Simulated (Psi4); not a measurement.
# B3LYP/aug-cc-pVDZ run of CH5BO (BH2(OMe))

Aim: the energy change on altering one bond length of CH5BO (BH2(OMe)) at B3LYP/aug-cc-pVDZ, from 2 runs. Input form: a Python script.

The calculation is run with Psi4 1.11.

1 further run of the same task is left out (set aside as unsound or not needed).

### 1 The structure to begin with

CH5BO: 8 atoms, total charge 0, spin state singlet. As SMILES, `[H]B([H])OC`. Geometry: relaxed at GFN2-xTB.

Bond lengths: B1–O4 1.321 Å, O4–C5 1.404 Å, B1–H2 1.183 Å, B1–H3 1.172 Å, C5–H6 1.092 Å, C5–H7 1.093 Å, C5–H8 1.094 Å. Angles: B1–O4–C5 124.9°, H2–B1–O4 122.5°, H3–B1–O4 115.3°, O4–C5–H6 108.6°, O4–C5–H7 108.8°, O4–C5–H8 111.9°, H2–B1–H3 122.2°, H6–C5–H7 108.8°, H6–C5–H8 109.5°, H7–C5–H8 109.3°.

### 2 The energy at B3LYP/aug-cc-pVDZ

File ch5bo.py:

```python
import psi4

psi4.set_memory(1600000000)
psi4.set_num_threads(1)
psi4.core.set_output_file('output.dat', False)

mol = psi4.geometry("""
B      0.435610     1.006270     0.790700
H      1.569280     0.771350     0.549830
H      0.117450     1.877720     1.507100
O     -0.559180     0.310420     0.270760
C     -0.408730    -0.775400    -0.606980
H     -1.004290    -0.584470    -1.502650
H     -0.786680    -1.677140    -0.118600
H      0.636530    -0.928750    -0.890170
symmetry c1
""")

options = {'basis': 'aug-cc-pVDZ', 'puream': True, 'e_convergence': 1e-09, 'd_convergence': 1e-08, 'scf_type': 'pk', 'dft_radial_points': 99, 'dft_spherical_points': 590}
psi4.set_options(options)

result, w = psi4.energy("b3lyp", return_wfn=True)
print('E =', round(result, 9))
for k, v in sorted(psi4.core.scalar_variables().items()):
    print(f'{k:45s} {v:18.10f}')
```

On the command line:

```bash
$ python ch5bo.py
```

output.dat:

```text
[...]
  Running in c1 symmetry.
[...]
  Nuclear repulsion =   70.900486154838845
[...]
  Multiplicity = 1
[...]
  Nalpha       = 12
  Nbeta        = 12
[...]
    Number of basis functions: 114
[...]
   @RKS iter   1:  -140.97341851849302   -4.52624e-01   6.21283e-03 DIIS/ADIIS
[...]
   @RKS iter  10:  -141.22521284180797   -1.43245e-11   9.49923e-09 DIIS
[...]
    Orbital Energies [Eh]
    ---------------------
    Doubly Occupied:
       1A    -19.176588     2A    -10.244557     3A     -6.764603
       4A     -1.061409     5A     -0.717645     6A     -0.549752
       7A     -0.480981     8A     -0.473786     9A     -0.433831
      10A     -0.367037    11A     -0.336802    12A     -0.305151
[...]
  @RKS Final Energy:  -141.22521284180797
   => Energetics <=
    Nuclear Repulsion Energy =             70.9004861548388448
    One-Electron Energy =                -330.8022069738551636
    Two-Electron Energy =                 134.8440595794660055
    DFT Exchange-Correlation Energy =     -16.1675516022576993
    Empirical Dispersion Energy =           0.0000000000000000
    VV10 Nonlocal Energy =                  0.0000000000000000
    Total Energy =                       -141.2252128418080019
[...]
 Multipole Moments:
 ------------------------------------------------------------------------------------
     Multipole            Electronic (a.u.)      Nuclear  (a.u.)        Total (a.u.)
 ------------------------------------------------------------------------------------
 L = 1.  Multiply by 2.5417464519 to convert [e a0] to [Debye]
 Dipole X            :         -0.7466427            0.8038030            0.0571603
 Dipole Y            :          1.4691866           -1.9912744           -0.5220878
 Dipole Z            :          1.2099578           -1.6281942           -0.4182364
 Magnitude           :                                                    0.6713901
[...]
```

Standard output:

```text
E = -141.225212842
CURRENT ENERGY                                   -141.2252128418
CURRENT REFERENCE ENERGY                         -141.2252128418
DD SOLVATION ENERGY                                 0.0000000000
DFT FUNCTIONAL TOTAL ENERGY                      -141.2252128418
DFT TOTAL ENERGY                                 -141.2252128418
DFT VV10 ENERGY                                     0.0000000000
DFT XC ENERGY                                     -16.1675516023
GRID ELECTRONS ALPHA                               12.0000003323
GRID ELECTRONS BETA                                12.0000003323
GRID ELECTRONS TOTAL                               24.0000006646
NUCLEAR REPULSION ENERGY                           70.9004861548
ONE-ELECTRON ENERGY                              -330.8022069739
PCM POLARIZATION ENERGY                             0.0000000000
PE ENERGY                                           0.0000000000
SCF ITERATION ENERGY                             -141.2252128418
SCF ITERATIONS                                     10.0000000000
SCF TOTAL ENERGY                                 -141.2252128418
TWO-ELECTRON ENERGY                               134.8440595795
XC GRID RADIAL POINTS                              99.0000000000
XC GRID SPHERICAL POINTS                          590.0000000000
XC GRID TOTAL POINTS                           447582.0000000000
```

Wall time 18 s (1 thread of Intel Xeon 6975P-C (Granite Rapids), shared host); peak memory 0.68 GiB.

### 3 The distorted shape at the same level

File ch5bo.py:

```python
import psi4

psi4.set_memory(1600000000)
psi4.set_num_threads(1)
psi4.set_output_file('psi4.out', False)

geom = psi4.geometry("""
0 1
B
H 1 1.182545
H 1 1.172126 2 122.1684
O 1 1.320663 3 115.33431 2 -179.82068
C 4 1.614899 1 124.94391 3 -179.82087
H 5 1.092415 4 108.59756 1 -126.18546
H 5 1.09293 6 108.78686 4 118.22132
H 5 1.093746 6 109.46483 7 119.37276
symmetry c1
""")

options = {'basis': 'aug-cc-pVDZ', 'puream': True, 'e_convergence': 1e-09, 'd_convergence': 1e-08, 'scf_type': 'pk', 'dft_radial_points': 99, 'dft_spherical_points': 590}
psi4.set_options(options)

result, w = psi4.energy("b3lyp", return_wfn=True)
print('E =', round(result, 9))
```

On the command line:

```bash
$ python ch5bo.py
```

psi4.out:

```text
[...]
  Running in c1 symmetry.
[...]
  Nuclear repulsion =   67.233000469115595
[...]
  Multiplicity = 1
[...]
  Nalpha       = 12
  Nbeta        = 12
[...]
    Number of basis functions: 114
[...]
   @RKS iter   1:  -140.98618933882938   -6.96125e-01   5.81677e-03 ADIIS/DIIS
[...]
   @RKS iter  11:  -141.21088778474615   -8.52651e-13   1.54924e-09 DIIS
[...]
    Orbital Energies [Eh]
    ---------------------
    Doubly Occupied:
       1A    -19.174715     2A    -10.262215     3A     -6.757854
       4A     -1.012310     5A     -0.718969     6A     -0.522584
       7A     -0.458875     8A     -0.454014     9A     -0.427290
      10A     -0.380986    11A     -0.346916    12A     -0.295076
[...]
  @RKS Final Energy:  -141.21088778474615
   => Energetics <=
    Nuclear Repulsion Energy =             67.2330004691155949
    One-Electron Energy =                -323.6859061250135028
    Two-Electron Energy =                 131.3396748501003799
    DFT Exchange-Correlation Energy =     -16.0976569789486206
    Empirical Dispersion Energy =           0.0000000000000000
    VV10 Nonlocal Energy =                  0.0000000000000000
    Total Energy =                       -141.2108877847461486
[...]
 Multipole Moments:
 ------------------------------------------------------------------------------------
     Multipole            Electronic (a.u.)      Nuclear  (a.u.)        Total (a.u.)
 ------------------------------------------------------------------------------------
 L = 1.  Multiply by 2.5417464519 to convert [e a0] to [Debye]
 Dipole X            :          0.0064576           -0.0102249           -0.0037673
 Dipole Y            :          1.6710697           -2.5392191           -0.8681495
 Dipole Z            :         -1.2901233            1.6219906            0.3318673
 Magnitude           :                                                    0.9294265
[...]
```

On the terminal:

```text
E = -141.210887785
```

Wall time 20 s (1 thread of Intel Xeon 6975P-C (Granite Rapids), shared host); peak memory 0.69 GiB.

### 4 What came out

At B3LYP/aug-cc-pVDZ:

| quantity | value |
| --- | --- |
| first shape: total energy | -141.22521 Eh |
| first shape: dipole moment | 1.71 D |
| first shape: HOMO energy | -8.30 eV |
| first shape: LUMO energy | -0.68 eV |
| first shape: HOMO–LUMO gap | 7.63 eV |
| distorted shape: total energy | -141.21089 Eh |
| distorted shape: dipole moment | 2.36 D |
| distorted shape: HOMO energy | -8.03 eV |
| distorted shape: LUMO energy | -0.46 eV |
| distorted shape: HOMO–LUMO gap | 7.57 eV |
| energy change with the O4–C5 bond stretched from 1.404 to 1.615 Å | 0.390 eV |

What this shows: With the O4–C5 bond stretched from 1.404 to 1.615 Å the energy rises by 0.39 eV (37.6 kJ/mol). The first shape isn't relaxed at this level, so the change isn't measured from a minimum.
